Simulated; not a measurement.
This script makes the interaction energy of a dimer with the counterpoise correction of CHNS, SMILES N#CS with the program, Python API.

Script `dimer_chns.py`:
```python
# -*- coding: utf-8 -*-
import dft as az

BASIS = "cc-pVDZ"
METHOD = "mp2"

FIRST = [
    ("N", (0.9904, -0.2251, 1.4991)),
    ("C", (0.3572, -0.2794, 0.488)),
    ("S", (-0.5242, -0.3899, -0.9767)),
    ("H", (-0.8235, 0.8944, -1.0103)),
]
SECOND = [
    ("N", (-1.3278, -4.8958, 2.3916)),
    ("C", (-1.4334, -3.9889, 1.6219)),
    ("S", (-1.619, -2.7091, 0.4985)),
    ("H", (-0.3322, -2.4212, 0.4615)),
]

def energy(atoms, ghosts=()):
    molecule = az.Crystal.molecule()
    for symbol, xyz in atoms:
        molecule = molecule.atom(symbol, xyz)
    calc = (
        molecule.calculation()
        .basis(gaussian=BASIS)
        .correlation(METHOD)
    )
    deck = calc.input()
    if ghosts:
        deck = deck.set(az.key.basis.gaussian.ghost_atoms, [{"symbol": s, "position_ang": list(xyz)} for s, xyz in ghosts])
    return az.Session.from_dict(deck).plan().execute().report["free_energy_ev"]

both = energy(FIRST + SECOND)
alone = energy(FIRST) + energy(SECOND)
ghosted = energy(FIRST, SECOND) + energy(SECOND, FIRST)
print(f"dimer {both:.6f} eV")
print(f"interaction, uncorrected   {23.060548 * (both - alone):8.3f} kcal/mol")
print(f"interaction, counterpoise  {23.060548 * (both - ghosted):8.3f} kcal/mol")
print(f"basis-set superposition    {23.060548 * (alone - ghosted):8.3f} kcal/mol")
```

How large is the interaction at this pose, and how much of it is basis-set superposition?

Uncorrected it is 6.268 kcal/mol, with the counterpoise correction 8.173 kcal/mol; the difference, 1.905 kcal/mol, is the superposition error. In this basis both values are repulsive.

What the script printed:

```console
$ python dimer_chns.py
dimer -26711.995833 eV
interaction, uncorrected      6.268 kcal/mol
interaction, counterpoise     8.173 kcal/mol
basis-set superposition       1.905 kcal/mol
```

Total energies depend on the basis set; only differences at equal settings carry meaning. The dimer is a generated trial pose of unrelaxed monomers, not a minimum, so the figure is no binding energy, and the basis set is small. Finished in 5.6 s on 1 thread of Arm Neoverse V2 (shared host), peak memory 0.24 GiB.
